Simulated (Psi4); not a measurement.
# HCl (hydrogen chloride): OMP2/def2-TZVPPD (density fitting for correlation)

What is the vertical ionisation energy of HCl (hydrogen chloride) at OMP2/def2-TZVPPD (density fitting for correlation)? 

Program for the calculation: Psi4 1.11.

### 1 Starting point

The species is HCl (2 atoms), meant as a singlet with charge 0. SMILES: `Cl`. The coordinates come from a PBE0-D4/def2-TZVP relaxation.

Bond lengths: Cl1–H2 1.279 Å.

### 2 The energy at OMP2/def2-TZVPPD (density fitting for correlation)

Contents of run_ase.py:

```python
import numpy as np
from ase.calculators.psi4 import Psi4
from ase import Atoms

atoms = Atoms(['Cl', 'H'], positions=[
    [0.546000, -0.178500, 0.280800],
    [-0.546000, 0.178500, -0.280800],
])
calc = Psi4(atoms=atoms, method='omp2', basis='def2-TZVPPD', memory='1600MB', num_threads=1, charge=0, multiplicity=1, label='psi4-calc')
calc.psi4.set_options({'puream': True, 'e_convergence': 1e-09, 'd_convergence': 1e-08, 'scf_type': 'pk', 'num_frozen_docc': 5})
atoms.calc = calc

print(f'energy: {atoms.get_potential_energy():.6f} eV')
```

The run is started by

```sh
$ python run_ase.py
```

psi4-calc.dat:

```text
[...]
  Running in c1 symmetry.
[...]
  Nuclear repulsion =    7.034776949773978
[...]
  Multiplicity = 1
[...]
  Nalpha       = 9
  Nbeta        = 9
[...]
    Number of basis functions: 68
[...]
   @RHF iter   1:  -460.07835497384667   -1.63805e-01   3.02911e-03 ADIIS/DIIS
[...]
   @RHF iter  10:  -460.09991973279614   -1.02318e-12   1.76018e-09 DIIS
[...]
    Orbital Energies [Eh]
    ---------------------
    Doubly Occupied:
       1A   -104.847787     2A    -10.575716     3A     -8.042931
       4A     -8.041106     5A     -8.041106     6A     -1.116632
       7A     -0.625410     8A     -0.476978     9A     -0.476978
[...]
  @RHF Final Energy:  -460.09991973279614
   => Energetics <=
    Nuclear Repulsion Energy =              7.0347769497739776
    One-Electron Energy =                -649.7801033856734421
    Two-Electron Energy =                 182.6454067031032764
    Total Energy =                       -460.0999197327961383
[...]
 Multipole Moments:
 ------------------------------------------------------------------------------------
     Multipole            Electronic (a.u.)      Nuclear  (a.u.)        Total (a.u.)
 ------------------------------------------------------------------------------------
 L = 1.  Multiply by 2.5417464519 to convert [e a0] to [Debye]
 Dipole X            :          0.6243541           -1.0230426           -0.3986885
 Dipole Y            :         -0.2041158            0.3344562            0.1303405
 Dipole Z            :          0.3210964           -0.5261362           -0.2050398
 Magnitude           :                                                    0.4668859
[...]
	Warning: cc_lambda option is changed to TRUE
	For this residual convergence, default PCG convergence is:     1.00e-07
[...]
	DF-MP2 Total Energy (a.u.)         :  -460.30493856905656
[...]
	DF-MP2 Total Energy (a.u.)         :  -460.30644032655084
[...]
	DF-OMP2 Total Energy (a.u.)        :  -460.30644032654959
[...]
```

On the terminal:

```text
energy: -12525.576237 eV
```

Run time: 5.1 s. Hardware: 1 thread of Intel Xeon Platinum 8488C (Sapphire Rapids), shared host; peak memory 0.25 GiB.

### 3 The doublet cation, same level

Contents of input.in:

```
memory 1600 MB

molecule molecule1 {
  1 2
  Cl     0.546000    -0.178500     0.280800
  H     -0.546000     0.178500    -0.280800
  symmetry c1
}

set {
  reference uhf
  puream true
  e_convergence 1e-09
  d_convergence 1e-08
  scf_type pk
  num_frozen_docc 5
  maxiter 200
}

energy_value, wavefunction = energy('omp2/def2-TZVPPD', return_wfn=True)
print_variables()
```

The run is started by

```sh
$ psi4 -i input.in -o input.out -n 1
```

input.out:

```text
[...]
  Running in c1 symmetry.
[...]
  Nuclear repulsion =    7.034776949773979
[...]
  Multiplicity = 2
[...]
  Nalpha       = 9
  Nbeta        = 8
[...]
    Number of basis functions: 68
[...]
   @UHF iter   1:  -459.63171073205683    2.82840e-01   3.62601e-03 DIIS/ADIIS
[...]
   @UHF iter  13:  -459.67644102248465   -9.66338e-13   1.88376e-09 DIIS
[...]
   @S^2 Observed:                7.618624919E-01
[...]
    Orbital Energies [Eh]
    ---------------------
    Alpha Occupied:
       1A   -105.301751     2A    -11.023147     3A     -8.509565
       4A     -8.485213     5A     -8.483343     6A     -1.557523
       7A     -1.008914     8A     -0.952251     9A     -0.871379
    Alpha Virtual:
      10A     -0.162662    11A     -0.087421    12A     -0.080501
      13A     -0.077185    14A     -0.072756    15A     -0.021658
      16A     -0.004634    17A      0.013420    18A      0.014856
      19A      0.104287    20A      0.113437    21A      0.138475
      22A      0.149353    23A      0.280733    24A      0.330023
      25A      0.360763    26A      0.384534    27A      0.406832
[...]
  @UHF Final Energy:  -459.67644102248465
   => Energetics <=
    Nuclear Repulsion Energy =              7.0347769497739794
    One-Electron Energy =                -642.2447804816803227
    Two-Electron Energy =                 175.5335625094216425
    Total Energy =                       -459.6764410224846529
  UHF NO Occupations:
  HONO-2 :    7  A 1.9996110
  HONO-1 :    8  A 1.9947328
[...]
 Multipole Moments:
 ------------------------------------------------------------------------------------
     Multipole            Electronic (a.u.)      Nuclear  (a.u.)        Total (a.u.)
 ------------------------------------------------------------------------------------
 L = 1.  Multiply by 2.5417464519 to convert [e a0] to [Debye]
 Dipole X            :          0.0000000            0.0000000            0.0000000
 Dipole Y            :         -0.0000000           -0.0000000           -0.0000000
 Dipole Z            :          0.5409113           -1.1980385           -0.6571272
 Magnitude           :                                                    0.6571272
[...]
	Warning: cc_lambda option is changed to TRUE
	For this residual convergence, default PCG convergence is:     1.00e-07
[...]
	DF-SCS-MP2 Total Energy (a.u.)     :  -459.84010039351665
	DF-SOS-MP2 Total Energy (a.u.)     :  -459.84118270275997
[...]
	DF-SCS-OMP2 Total Energy (a.u.)    :  -459.84212986136777
	DF-SOS-OMP2 Total Energy (a.u.)    :  -459.83034726899388
	DF-SCS(N)-OMP2 Total Energy (a.u.) :  -459.73759274713899
[...]
	DF-OMP2 Total Energy (a.u.)        :  -459.83986727784855
[...]
```

Run time: 10 s. Hardware: 1 thread of Intel Xeon Platinum 8488C (Sapphire Rapids), shared host; peak memory 0.24 GiB.

### 4 Results

At OMP2/def2-TZVPPD (density fitting for correlation), 5 core orbitals frozen:

```
                                                                  quantity          value
                                                 singlet HCl: total energy  -460.30644 Eh
                          singlet HCl: HOMO energy (Hartree–Fock orbitals)      -12.98 eV
                          singlet HCl: LUMO energy (Hartree–Fock orbitals)        1.90 eV
                        singlet HCl: HOMO–LUMO gap (Hartree–Fock orbitals)       14.88 eV
                  singlet HCl: correlation energy (5 core orbitals frozen)     -206.5 mEh
                                              doublet cation: total energy  -459.83987 Eh
doublet cation: HOMO energy (Hartree–Fock orbitals) (highest over α and β)      -23.04 eV
 doublet cation: LUMO energy (Hartree–Fock orbitals) (lowest over α and β)      -10.29 eV
               doublet cation: correlation energy (5 core orbitals frozen)     -163.4 mEh
                         doublet cation: ⟨S²⟩ of the reference determinant          0.762
                        vertical ionisation energy (to the doublet cation)      12.696 eV
```

The vertical ionisation energy comes to 12.70 eV (1225 kJ/mol).
